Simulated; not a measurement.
The input, for the program:

```yaml
crystal:
  periodic: [false, false, false]
  atoms:
    - {symbol: N, position_ang: [0.128197, -0.141020, 1.794126]}
    - {symbol: Ga, position_ang: [-0.036699, 0.024192, -0.011051]}
    - {symbol: O, position_ang: [0.039947, -0.026381, -1.664878]}
    - {symbol: H, position_ang: [0.123062, 0.704942, 2.259817]}
basis:
  gaussian: {orbitals: cc-pVDZ}
magnetization: {spin_polarized: false, initial_magnetization: 1}
correlation: {active_space: {window: {electrons: 4, orbitals: 3}}}
```

```sh
$ dft run in.yaml --threads 1 --pin off --events-out ev --progress --plain --max-ram 2393MiB
```

**Question.** How does this run end?

**Answer.** Stopped by an error. The input was made wrong on purpose (impossible active window), so the run isn't a sound calculation of what was asked.
```
634 factors; integrals over basis functions are off by at most 8.7e-4 eV
mean field evaluation 1: about -55859.6210 eV, gradient 4.9e1 eV
mean field evaluation 2: about -55859.6347 eV, gradient 4.9e1 eV
mean field evaluation 4: about -55863.6114 eV, gradient 2.3e1 eV
mean field evaluation 8: about -55865.3173 eV, gradient 3.8e-1 eV
mean field evaluation 16: about -55865.2172 eV, gradient 2.2e0 eV
mean field evaluation 32: about -55864.2400 eV, gradient 1.7e0 eV
mean field -55865.31798159 eV, -2053.0125689509 hartree, gradient 2.0e-6 eV, S^2 0.750000; 5 other end points of the search recorded, 0 dependent functions left out
reference -55865.31798159 eV, -2053.0125689509 hartree; 24, 23 occupied and 36, 37 virtual orbitals, 634 factors
Error: 4 electrons in 3 orbitals form no window around the highest filled level of the reference
```

Cost: the run behind this (4 atoms in its input) lasted 4.2 s of wall time on one thread of Arm Neoverse N1. The host was shared, so the time is rough. The program was a development build.
